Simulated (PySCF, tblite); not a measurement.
# CHN₂O+: diradical character, part 2 of 3

tblite 0.8.0 and PySCF 2.14.0. Atoms count from 0.

## Step 9: Diradical character: r2SCAN/def2-TZVP, geometry of multiplicity 3

Job settings and geometry (Å):

```
{"job": {"kind": "bs", "xc": "r2SCAN", "basis": "def2-TZVP", "rks": true, "grid": 2}, "charge": 1, "high_spin_multiplicity": 3}
N     -1.220783     0.205444    -0.179769
N     -0.077662    -0.131778     0.079822
C      1.144291     0.056299    -0.003318
O      2.283479     0.127816    -0.013858
H     -2.112080    -0.252078     0.082752
```

Method: r2SCAN/def2-TZVP high-spin, broken-symmetry and restricted single points, gas phase.

The program printed:

```text
high-spin state, multiplicity 3
final grid: 49776 points
cycle   1  E = -222.9524645527  dE = -2.163e-02  |g| = 1.860e-01  |ddm| = 3.293e-01
cycle   2  E = -222.8856108286  dE =  6.685e-02  |g| = 4.493e-01  |ddm| = 3.016e-01
cycle   3  E = -222.9650583208  dE = -7.945e-02  |g| = 6.555e-02  |ddm| = 2.294e-01
cycle   4  E = -222.9665288044  dE = -1.470e-03  |g| = 3.153e-02  |ddm| = 5.268e-02
cycle   5  E = -222.9669557361  dE = -4.269e-04  |g| = 8.566e-03  |ddm| = 1.916e-02
cycle   6  E = -222.9669594703  dE = -3.734e-06  |g| = 9.765e-03  |ddm| = 9.619e-03
cycle   7  E = -222.9670060975  dE = -4.663e-05  |g| = 1.402e-03  |ddm| = 6.114e-03
cycle   8  E = -222.9670074587  dE = -1.361e-06  |g| = 7.197e-04  |ddm| = 1.737e-03
cycle   9  E = -222.9670077725  dE = -3.138e-07  |g| = 1.604e-04  |ddm| = 6.435e-04
cycle  10  E = -222.9670077919  dE = -1.945e-08  |g| = 5.027e-05  |ddm| = 1.787e-04
cycle  11  E = -222.9670077941  dE = -2.205e-09  |g| = 2.821e-05  |ddm| = 6.891e-05
converged SCF energy = -222.9670077941

broken-symmetry state, M_S = 0, start: spins of the second site flipped
final grid: 49776 points
cycle   1  E = -222.9652138059  dE = -1.627e-02  |g| = 5.276e-02  |ddm| = 4.002e-01
cycle   2  E = -222.9628208389  dE =  2.393e-03  |g| = 8.408e-02  |ddm| = 1.011e-01
cycle   3  E = -222.9655628815  dE = -2.742e-03  |g| = 4.604e-02  |ddm| = 7.681e-02
cycle   4  E = -222.9664380685  dE = -8.752e-04  |g| = 1.501e-02  |ddm| = 2.738e-02
cycle   5  E = -222.9665194959  dE = -8.143e-05  |g| = 5.026e-03  |ddm| = 8.380e-03
cycle   6  E = -222.9665302540  dE = -1.076e-05  |g| = 1.301e-03  |ddm| = 3.754e-03
cycle   7  E = -222.9665315766  dE = -1.323e-06  |g| = 9.598e-04  |ddm| = 2.145e-03
cycle   8  E = -222.9665327151  dE = -1.139e-06  |g| = 5.280e-04  |ddm| = 2.125e-03
cycle   9  E = -222.9665335632  dE = -8.481e-07  |g| = 2.408e-04  |ddm| = 2.919e-03
cycle  10  E = -222.9665337760  dE = -2.128e-07  |g| = 1.164e-04  |ddm| = 1.589e-03
cycle  11  E = -222.9665338157  dE = -3.968e-08  |g| = 5.780e-05  |ddm| = 7.695e-04
cycle  12  E = -222.9665338152  dE =  4.675e-10  |g| = 1.016e-04  |ddm| = 1.504e-04
cycle  13  E = -222.9665338205  dE = -5.277e-09  |g| = 1.631e-05  |ddm| = 8.860e-05
converged SCF energy = -222.9665338205

<S^2> high spin = 2.0128, broken symmetry = 0.6885
E(HS) - E(BS) = -104.03 cm-1
J_noodleman = 104.03 cm-1
J_unprojected = 52.01 cm-1
J_yamaguchi = 78.55 cm-1

restricted closed-shell singlet
final grid: 49776 points
cycle   1  E = -222.9482791609  dE =  2.452e-03  |g| = 2.281e-01  |ddm| = 2.847e-01
cycle   2  E = -222.8931291272  dE =  5.515e-02  |g| = 5.666e-01  |ddm| = 3.667e-01
cycle   3  E = -222.9581577079  dE = -6.503e-02  |g| = 5.097e-02  |ddm| = 2.719e-01
cycle   4  E = -222.9586993304  dE = -5.416e-04  |g| = 1.637e-02  |ddm| = 3.984e-02
cycle   5  E = -222.9587508533  dE = -5.152e-05  |g| = 6.705e-03  |ddm| = 1.262e-02
cycle   6  E = -222.9587589215  dE = -8.068e-06  |g| = 3.173e-03  |ddm| = 5.140e-03
cycle   7  E = -222.9587610735  dE = -2.152e-06  |g| = 2.948e-04  |ddm| = 1.817e-03
cycle   8  E = -222.9587610945  dE = -2.095e-08  |g| = 4.907e-05  |ddm| = 2.474e-04
cycle   9  E = -222.9587610949  dE = -4.842e-10  |g| = 1.189e-05  |ddm| = 5.385e-05
converged SCF energy = -222.9587610949
```

Run time: 18 s. Hardware: 1 thread of Intel Xeon 6975P-C, shared host; peak memory 0.41 GiB.

Key values:

| quantity | value |
| --- | --- |
| J (Yamaguchi) | 79 cm⁻¹ |
| low less high spin, projected | 0.5 kcal/mol |
| closed shell less high spin (no spin gap: the broken-symmetry state lies far lower) | 5.2 kcal/mol |

## Step 10: Diradical character: CASSCF and SC-NEVPT2/aug-cc-pVDZ (2,2), geometry of multiplicity 3

Job settings and geometry (Å):

```
{"job": {"kind": "cas", "basis": "aug-cc-pVDZ", "active": "natural", "max": 6, "thr": 0.05, "orbitals": "high", "x2c": false}, "charge": 1, "high_spin_multiplicity": 3}
N     -1.220783     0.205444    -0.179769
N     -0.077662    -0.131778     0.079822
C      1.144291     0.056299    -0.003318
O      2.283479     0.127816    -0.013858
H     -2.112080    -0.252078     0.082752
```

Method: CASSCF and SC-NEVPT2/aug-cc-pVDZ spin states, gas phase.

The program printed:

```text
start orbitals: natural orbitals of the high-spin HF determinant (converged)
active space: 2 electrons in 2 orbitals, 13 closed; orbitals optimised for multiplicities 3
macro   0  E = -221.8100729330  dE =  0.000e+00  |g| = 6.593e-02
macro   1  E = -221.8116966502  dE = -1.624e-03  |g| = 3.199e-02
macro   2  E = -221.8121342974  dE = -4.376e-04  |g| = 1.875e-02
macro   3  E = -221.8121979416  dE = -6.364e-05  |g| = 1.274e-02
macro   4  E = -221.8122421681  dE = -4.423e-05  |g| = 6.912e-03
macro   5  E = -221.8122516797  dE = -9.512e-06  |g| = 3.964e-03
macro   6  E = -221.8122540936  dE = -2.414e-06  |g| = 1.822e-03
macro   7  E = -221.8122550724  dE = -9.788e-07  |g| = 1.044e-03
macro   8  E = -221.8122557345  dE = -6.621e-07  |g| = 1.004e-03
macro   9  E = -221.8122559852  dE = -2.506e-07  |g| = 6.077e-04
macro  10  E = -221.8122560550  dE = -6.984e-08  |g| = 2.333e-04
CASSCF converged, mean energy = -221.8122560550
2S+1 = 3  root 0  E(CAS) = -221.81225605  E(NEVPT2) = -222.42838546  occupations 1.000 1.000
2S+1 = 1  root 0  E(CAS) = -221.79281107  E(NEVPT2) = -222.42000587  occupations 1.887 0.113
2S+1 = 1  root 1  E(CAS) = -221.75282685  E(NEVPT2) = -222.38418567  occupations 1.001 0.999
2S+1 = 1  root 2  E(CAS) = -221.66405936  E(NEVPT2) = -222.31467477  occupations 1.887 0.113
D(spin-spin) = 0.9572 cm-1, E/D = 0.054
D(spin-orbit) = 0.9274 cm-1, D(total) = 1.8839 cm-1, E/D = 0.027
```

Run time: 1.7 s. Hardware: 1 thread of Intel Xeon 6975P-C, shared host; peak memory 0.41 GiB.

J and the spin gap of this run are not to be taken as properties: the orbitals were optimised for multiplicity 3 alone, so the other state lies too high.

## Step 11: Diradical character: CASSCF and SC-NEVPT2/pcseg-1 (2,2), geometry of multiplicity 3

Job settings and geometry (Å):

```
{"job": {"kind": "cas", "basis": "pcseg-1", "active": "magnetic", "x2c": false, "orbitals": "high"}, "charge": 1, "high_spin_multiplicity": 3}
N     -1.220783     0.205444    -0.179769
N     -0.077662    -0.131778     0.079822
C      1.144291     0.056299    -0.003318
O      2.283479     0.127816    -0.013858
H     -2.112080    -0.252078     0.082752
```

Method: CASSCF and SC-NEVPT2/pcseg-1 spin states, gas phase.

The program printed:

```text
start orbitals: natural orbitals of the high-spin HF determinant (converged)
active space: 2 electrons in 2 orbitals, 13 closed; orbitals optimised for multiplicities 3
macro   0  E = -221.7119272043  dE =  0.000e+00  |g| = 6.231e-02
macro   1  E = -221.7133956439  dE = -1.468e-03  |g| = 3.066e-02
macro   2  E = -221.7137596768  dE = -3.640e-04  |g| = 1.721e-02
macro   3  E = -221.7138090830  dE = -4.941e-05  |g| = 1.143e-02
macro   4  E = -221.7138399856  dE = -3.090e-05  |g| = 6.293e-03
macro   5  E = -221.7138480423  dE = -8.057e-06  |g| = 3.662e-03
macro   6  E = -221.7138498941  dE = -1.852e-06  |g| = 1.863e-03
macro   7  E = -221.7138507486  dE = -8.545e-07  |g| = 1.026e-03
macro   8  E = -221.7138512926  dE = -5.440e-07  |g| = 9.140e-04
macro   9  E = -221.7138514683  dE = -1.757e-07  |g| = 5.475e-04
macro  10  E = -221.7138515209  dE = -5.258e-08  |g| = 1.895e-04
CASSCF converged, mean energy = -221.7138515209
2S+1 = 3  root 0  E(CAS) = -221.71385152  E(NEVPT2) = -222.31419198  occupations 1.000 1.000
2S+1 = 1  root 0  E(CAS) = -221.69540320  E(NEVPT2) = -222.30642995  occupations 1.889 0.111
2S+1 = 1  root 1  E(CAS) = -221.65450524  E(NEVPT2) = -222.26912145  occupations 1.001 0.999
2S+1 = 1  root 2  E(CAS) = -221.56556280  E(NEVPT2) = -222.19906027  occupations 1.889 0.111
D(spin-spin) = 0.9871 cm-1, E/D = 0.055
D(spin-orbit) = 1.1108 cm-1, D(total) = 2.0970 cm-1, E/D = 0.026
```

Run time: 0.7 s. Hardware: 1 thread of Intel Xeon 6975P-C, shared host; peak memory 0.41 GiB.

J and the spin gap of this run are not to be taken as properties: the orbitals were optimised for multiplicity 3 alone, so the other state lies too high.

## Step 12: Diradical character: wB79X/def2-TZVP, geometry of multiplicity 3

Job settings and geometry (Å):

```
{"job": {"kind": "bs", "xc": "wB79X", "basis": "def2-TZVP", "rks": true, "grid": 2}, "charge": 1, "high_spin_multiplicity": 3}
N     -1.220783     0.205444    -0.179769
N     -0.077662    -0.131778     0.079822
C      1.144291     0.056299    -0.003318
O      2.283479     0.127816    -0.013858
H     -2.112080    -0.252078     0.082752
```

With the program's defaults for keys left out, this is: wB79X/def2-TZVP high-spin, broken-symmetry and restricted single points, gas phase.

The program printed:

```text
KeyError: "LibXCFunctional: name 'WB79X' not found."
```

Hardware: 1 thread of Intel Xeon 6975P-C, shared host.

Why it failed: No functional is called wB79X: the name is misspelt. The remedy is to type the name correctly.

## Step 13: Diradical character: CASSCF and SC-NEVPT2/def2-TZVP (2,2), geometry of multiplicity 1

Job settings and geometry (Å):

```
{"job": {"kind": "cas", "basis": "def2-TZVP", "active": "magnetic"}, "charge": 1, "high_spin_multiplicity": 3}
N     -1.162202     0.288363    -0.245245
N     -0.152001    -0.271469     0.173344
C      1.096653     0.106421    -0.038077
O      2.221011     0.135472    -0.018896
H     -1.986216    -0.253085     0.094503
```

With the program's defaults for keys left out, this is: CASSCF and SC-NEVPT2/def2-TZVP spin states, gas phase.

The program printed:

```text
start orbitals: natural orbitals of the high-spin HF determinant (converged)
active space: 2 electrons in 2 orbitals, 13 closed; orbitals optimised for multiplicities 3 1
macro   0  E = -221.8720084477  dE =  0.000e+00  |g| = 2.099e-01
macro   1  E = -221.8761456552  dE = -4.137e-03  |g| = 6.571e-02
macro   2  E = -221.8769968365  dE = -8.512e-04  |g| = 4.689e-02
macro   3  E = -221.8772009766  dE = -2.041e-04  |g| = 2.500e-02
macro   4  E = -221.8772637688  dE = -6.279e-05  |g| = 7.883e-03
macro   5  E = -221.8772742492  dE = -1.048e-05  |g| = 4.356e-03
macro   6  E = -221.8772763122  dE = -2.063e-06  |g| = 1.980e-03
macro   7  E = -221.8772770048  dE = -6.926e-07  |g| = 1.007e-03
macro   8  E = -221.8772771259  dE = -1.210e-07  |g| = 4.679e-04
macro   9  E = -221.8772771592  dE = -3.336e-08  |g| = 1.801e-04
CASSCF converged, mean energy = -221.8772771592
2S+1 = 3  root 0  E(CAS) = -221.85459340  E(NEVPT2) = -222.58675519  occupations 1.000 1.000
2S+1 = 1  root 0  E(CAS) = -221.89996092  E(NEVPT2) = -222.63520817  occupations 1.968 0.032
2S+1 = 1  root 1  E(CAS) = -221.79095640  E(NEVPT2) = -222.54463920  occupations 1.000 1.000
2S+1 = 1  root 2  E(CAS) = -221.64561195  E(NEVPT2) = -222.42417680  occupations 1.968 0.032
D(spin-spin) = 0.8780 cm-1, E/D = 0.074
D(spin-orbit) = -0.0938 cm-1, D(total) = 0.7849 cm-1, E/D = 0.083
```

Wall time 3 s (1 thread of Intel Xeon 6975P-C, shared host); peak memory 0.41 GiB.

In short:

| quantity | value |
| --- | --- |
| low less high spin (NEVPT2) | -30.4 kcal/mol |
| diradical index y0 | 0.03 |
| zero-field D | 0.785 cm⁻¹ |

## Step 14: Diradical character: CASSCF and SC-NEVPT2/def2-TZVP (6,6), geometry of multiplicity 1

Job settings and geometry (Å):

```
{"job": {"kind": "cas", "basis": "def2-TZVP", "active": "natural", "max": 8, "thr": 0.006, "orbitals": "average"}, "charge": 1, "high_spin_multiplicity": 3}
N     -1.162202     0.288363    -0.245245
N     -0.152001    -0.271469     0.173344
C      1.096653     0.106421    -0.038077
O      2.221011     0.135472    -0.018896
H     -1.986216    -0.253085     0.094503
```

Level: CASSCF and SC-NEVPT2/def2-TZVP spin states, gas phase.

The program printed:

```text
start orbitals: natural orbitals of the high-spin HF determinant (converged)
active space: 6 electrons in 6 orbitals, 11 closed; orbitals optimised for multiplicities 3 1
macro   0  E = -221.9097151871  dE =  0.000e+00  |g| = 1.889e-01
macro   1  E = -221.9195666461  dE = -9.851e-03  |g| = 1.028e-01
macro   2  E = -221.9232664559  dE = -3.700e-03  |g| = 9.845e-02
macro   3  E = -221.9252575943  dE = -1.991e-03  |g| = 2.616e-02
macro   4  E = -221.9257117086  dE = -4.541e-04  |g| = 1.970e-02
macro   5  E = -221.9259536554  dE = -2.419e-04  |g| = 1.482e-02
macro   6  E = -221.9261624518  dE = -2.088e-04  |g| = 1.357e-02
macro   7  E = -221.9263700064  dE = -2.076e-04  |g| = 1.392e-02
macro   8  E = -221.9246238482  step rejected
macro   9  E = -221.9268516212  dE = -4.816e-04  |g| = 3.158e-02
macro  10  E = -221.9193148635  step rejected
macro  11  E = -221.9270086084  dE = -1.570e-04  |g| = 6.002e-02
...
macro  31  E = -221.9357778437  dE = -2.283e-04  |g| = 1.358e-02
macro  32  E = -221.9358091708  dE = -3.133e-05  |g| = 1.972e-02
macro  33  E = -221.9358928794  dE = -8.371e-05  |g| = 7.732e-03
macro  34  E = -221.9359127605  dE = -1.988e-05  |g| = 3.698e-03
macro  35  E = -221.9359193786  dE = -6.618e-06  |g| = 1.845e-03
macro  36  E = -221.9359286791  dE = -9.301e-06  |g| = 2.315e-03
macro  37  E = -221.9359294564  dE = -7.773e-07  |g| = 1.216e-03
macro  38  E = -221.9359297629  dE = -3.065e-07  |g| = 7.257e-04
macro  39  E = -221.9359298197  dE = -5.680e-08  |g| = 3.170e-04
macro  40  E = -221.9359298533  dE = -3.359e-08  |g| = 2.413e-04
CASSCF converged, mean energy = -221.9359298533
2S+1 = 3  root 0  E(CAS) = -221.89936527  E(NEVPT2) = -222.56101996  occupations 1.983 1.978 1.005 0.999 0.019 0.017
2S+1 = 3  root 1  E(CAS) = -221.76307194  E(NEVPT2) = -222.41506825  occupations 1.999 1.985 1.000 0.998 0.015 0.002
2S+1 = 1  root 0  E(CAS) = -221.97249444  E(NEVPT2) = -222.61112106  occupations 1.988 1.975 1.926 0.085 0.022 0.004
2S+1 = 1  root 1  E(CAS) = -221.84321358  E(NEVPT2) = -222.52051415  occupations 1.982 1.976 1.007 1.000 0.019 0.017
2S+1 = 1  root 2  E(CAS) = -221.69863714  E(NEVPT2) = -222.39855371  occupations 1.986 1.950 1.935 0.088 0.028 0.013
D(spin-spin) = 0.8542 cm-1, E/D = 0.058
D(spin-orbit) = -0.1062 cm-1, D(total) = 0.7490 cm-1, E/D = 0.065
```

Wall time 4 s (1 thread of Intel Xeon 6975P-C, shared host); peak memory 0.41 GiB.

Key values:

| quantity | value |
| --- | --- |
| low less high spin (NEVPT2) | -31.4 kcal/mol |
| diradical index y0 | 0.09 |
| zero-field D | 0.749 cm⁻¹ |

## Step 15: Diradical character: HF/def2-TZVP, geometry of multiplicity 1

Job settings and geometry (Å):

```
{"job": {"kind": "bs", "xc": "HF", "basis": "def2-TZVP", "rks": true, "grid": 1}, "charge": 1, "high_spin_multiplicity": 3}
N     -1.162202     0.288363    -0.245245
N     -0.152001    -0.271469     0.173344
C      1.096653     0.106421    -0.038077
O      2.221011     0.135472    -0.018896
H     -1.986216    -0.253085     0.094503
```

With the program's defaults for keys left out, this is: HF/def2-TZVP high-spin, broken-symmetry and restricted single points, gas phase.

The program printed:

```text
high-spin state, multiplicity 3
final grid: 49776 points
cycle   1  E = -221.6165803095  dE =  1.478e+00  |g| = 6.642e-01  |ddm| = 1.483e+00
cycle   2  E = -221.7380707206  dE = -1.215e-01  |g| = 5.804e-01  |ddm| = 6.824e-01
cycle   3  E = -221.8595102545  dE = -1.214e-01  |g| = 1.071e-01  |ddm| = 2.715e-01
cycle   4  E = -221.8673782788  dE = -7.868e-03  |g| = 4.624e-02  |ddm| = 8.513e-02
cycle   5  E = -221.8706691773  dE = -3.291e-03  |g| = 2.343e-02  |ddm| = 6.563e-02
cycle   6  E = -221.8718677128  dE = -1.199e-03  |g| = 1.281e-02  |ddm| = 4.391e-02
cycle   7  E = -221.8722243805  dE = -3.567e-04  |g| = 6.906e-03  |ddm| = 2.519e-02
cycle   8  E = -221.8723580704  dE = -1.337e-04  |g| = 3.424e-03  |ddm| = 1.863e-02
cycle   9  E = -221.8723907066  dE = -3.264e-05  |g| = 2.647e-03  |ddm| = 6.293e-03
cycle  10  E = -221.8724144505  dE = -2.374e-05  |g| = 1.809e-03  |ddm| = 6.151e-03
cycle  11  E = -221.8724340255  dE = -1.957e-05  |g| = 9.760e-04  |ddm| = 7.165e-03
cycle  12  E = -221.8724397924  dE = -5.767e-06  |g| = 5.136e-04  |ddm| = 4.532e-03
cycle  13  E = -221.8724407907  dE = -9.983e-07  |g| = 3.596e-04  |ddm| = 1.524e-03
cycle  14  E = -221.8724411681  dE = -3.774e-07  |g| = 2.539e-04  |ddm| = 8.003e-04
cycle  15  E = -221.8724413854  dE = -2.173e-07  |g| = 1.582e-04  |ddm| = 6.091e-04
cycle  16  E = -221.8724414929  dE = -1.075e-07  |g| = 1.058e-04  |ddm| = 4.673e-04
cycle  17  E = -221.8724415426  dE = -4.970e-08  |g| = 7.555e-05  |ddm| = 3.145e-04
cycle  18  E = -221.8724415729  dE = -3.030e-08  |g| = 4.225e-05  |ddm| = 3.105e-04
cycle  19  E = -221.8724415805  dE = -7.579e-09  |g| = 2.793e-05  |ddm| = 1.225e-04
converged SCF energy = -221.8724415805

broken-symmetry state, M_S = 0, start: spins of the second site flipped
final grid: 23072 points
cycle   1  E = -221.8654513823  dE = -3.442e-02  |g| = 7.666e-02  |ddm| = 1.720e-01
cycle   2  E = -221.8781512115  dE = -1.270e-02  |g| = 5.057e-02  |ddm| = 1.077e-01
cycle   3  E = -221.8881907874  dE = -1.004e-02  |g| = 3.457e-02  |ddm| = 1.257e-01
cycle   4  E = -221.8928885113  dE = -4.698e-03  |g| = 2.545e-02  |ddm| = 8.695e-02
cycle   5  E = -221.8967556958  dE = -3.867e-03  |g| = 1.411e-02  |ddm| = 1.150e-01
cycle   6  E = -221.8979669816  dE = -1.211e-03  |g| = 9.177e-03  |ddm| = 6.404e-02
cycle   7  E = -221.8986364821  dE = -6.695e-04  |g| = 5.791e-03  |ddm| = 6.126e-02
cycle   8  E = -221.8988918829  dE = -2.554e-04  |g| = 3.808e-03  |ddm| = 4.032e-02
cycle   9  E = -221.8990355597  dE = -1.437e-04  |g| = 2.232e-03  |ddm| = 3.864e-02
cycle  10  E = -221.8990830664  dE = -4.751e-05  |g| = 1.254e-03  |ddm| = 2.378e-02
cycle  11  E = -221.8990982508  dE = -1.518e-05  |g| = 6.240e-04  |ddm| = 1.596e-02
cycle  12  E = -221.8991010689  dE = -2.818e-06  |g| = 3.475e-04  |ddm| = 6.335e-03
cycle  13  E = -221.8991020077  dE = -9.388e-07  |g| = 2.050e-04  |ddm| = 4.630e-03
cycle  14  E = -221.8991021661  dE = -1.583e-07  |g| = 9.657e-05  |ddm| = 1.792e-03
cycle  15  E = -221.8991021948  dE = -2.873e-08  |g| = 4.809e-05  |ddm| = 1.035e-03
cycle  16  E = -221.8991021981  dE = -3.340e-09  |g| = 3.242e-05  |ddm| = 1.954e-04
converged SCF energy = -221.8991021981

<S^2> high spin = 2.0451, broken symmetry = 0.1027
E(HS) - E(BS) = 5851.33 cm-1
J_noodleman = -5851.33 cm-1
J_unprojected = -2925.66 cm-1
J_yamaguchi = -3012.44 cm-1

restricted closed-shell singlet
final grid: 23072 points
cycle   1  E = -221.8959762819  dE = -1.360e-02  |g| = 7.061e-02  |ddm| = 2.219e-01
cycle   2  E = -221.8978684926  dE = -1.892e-03  |g| = 3.900e-02  |ddm| = 8.126e-02
cycle   3  E = -221.8984702352  dE = -6.017e-04  |g| = 2.432e-02  |ddm| = 3.149e-02
cycle   4  E = -221.8988540190  dE = -3.838e-04  |g| = 9.133e-03  |ddm| = 3.803e-02
cycle   5  E = -221.8989219213  dE = -6.790e-05  |g| = 4.308e-03  |ddm| = 1.535e-02
cycle   6  E = -221.8989409246  dE = -1.900e-05  |g| = 1.493e-03  |ddm| = 8.905e-03
cycle   7  E = -221.8989431960  dE = -2.271e-06  |g| = 6.773e-04  |ddm| = 2.989e-03
cycle   8  E = -221.8989435523  dE = -3.563e-07  |g| = 2.519e-04  |ddm| = 9.622e-04
cycle   9  E = -221.8989436192  dE = -6.696e-08  |g| = 8.509e-05  |ddm| = 4.587e-04
cycle  10  E = -221.8989436254  dE = -6.167e-09  |g| = 2.379e-05  |ddm| = 1.521e-04
converged SCF energy = -221.8989436254
```

It took 1.8 s on 1 thread of Intel Xeon 6975P-C, shared host; peak memory 0.41 GiB.

J and the spin gap of this run are not to be taken as properties: the broken-symmetry state has ⟨S²⟩ 0.10 where antiparallel sites give about 1.0, so the electrons meant to stay apart are largely paired.

In short:

| quantity | value |
| --- | --- |
| closed shell less high spin | -16.6 kcal/mol |

[end of part 2 of 3]
